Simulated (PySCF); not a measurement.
# Partial charges of `N#C/C=C\[O-]`

C3H2NO (charge -1).
Atom-mapped SMILES: `[N:1]#[C:2]/[CH:3]=[CH:4]\[O-:5]` (hydrogens: H6 on C3; H7 on C4)

Cartesian coordinates in Å at the GFN2-xTB level; atoms count from 1:
```xyz
7
C3H2NO angstrom
N      2.4340    0.1257   -0.6700
C      1.3264   -0.0878   -0.3898
C      0.0212   -0.4104   -0.0969
C     -0.8643    0.3738    0.6247
O     -0.7103    1.4883    1.1510
H     -0.3242   -1.3691   -0.4744
H     -1.8794   -0.1156    0.7280
```

Density: PBE0/pcSseg-1 (PySCF); schemes: Mulliken, IAO, Hirshfeld and ESP-fitted. Isolated species at its GFN2-xTB geometry, gas phase. The pcSseg-1 basis has no diffuse functions, a weakness for an anion.

Question: Tabulate the Mulliken, IAO, Hirshfeld and ESP-fitted charges.

Answer: In e:

```
atom                    environment  Mulliken     IAO  Hirshfeld  ESP-fitted
  N1               nitrile nitrogen    -0.395  -0.430     -0.378      -0.743
  C2                 nitrile carbon    +0.090  +0.150     +0.008      +0.722
  C3     carbon bonded to 2 C and H    -0.448  -0.472     -0.206      -1.050
  C4  vinylic carbon bearing oxygen    +0.234  +0.193     +0.001      +0.583
  O5                 enolate oxygen    -0.521  -0.592     -0.398      -0.643
  H6                 hydrogen on C3    +0.077  +0.126     +0.001      +0.224
  H7               vinylic hydrogen    -0.037  +0.025     -0.027      -0.094
```

Mean size of the charges over all atoms: ESP-fitted 0.580 e, IAO 0.284 e, Mulliken 0.257 e, Hirshfeld 0.145 e. Each set sums to the total charge, -1, to within 0.001 e. The ESP scheme is a least-squares fit of atom-centred charges to the potential on four shells outside the van der Waals surface, with the total charge fixed.

Lowest charge. The schemes don't all agree: Mulliken O5 (-0.521); IAO O5 (-0.592); Hirshfeld O5 (-0.398); ESP-fitted C3 (-1.050).

Highest charge. The schemes don't all agree: Mulliken C4 (+0.234); IAO C4 (+0.193); Hirshfeld C2 (+0.008); ESP-fitted C2 (+0.722).

Question: How closely do the schemes follow one another over all atoms?

Answer: Correlation coefficient and root-mean-square difference: Mulliken with IAO 0.99, 0.051 e; IAO with Hirshfeld 0.95, 0.163 e; Mulliken with ESP-fitted 0.94, 0.386 e; IAO with ESP-fitted 0.93, 0.366 e; Mulliken with Hirshfeld 0.92, 0.142 e; Hirshfeld with ESP-fitted 0.82, 0.508 e.

Question: How many electrons does the ESP-fitted scheme count on C2?

Answer: Z − q = 6 − (+0.722) = 5.278.

Question: Sum the charges by element, for elements with more than one atom.

Answer: 
```csv
element,atoms,Mulliken,IAO,Hirshfeld,ESP-fitted
C,3,-0.124,-0.129,-0.197,+0.256
H,2,+0.040,+0.150,-0.026,+0.130
```

Timing: the PBE0/pcSseg-1 NMR shielding run behind this (7 atoms in its input) took 5.6 s of wall time on one thread (processor not recorded).
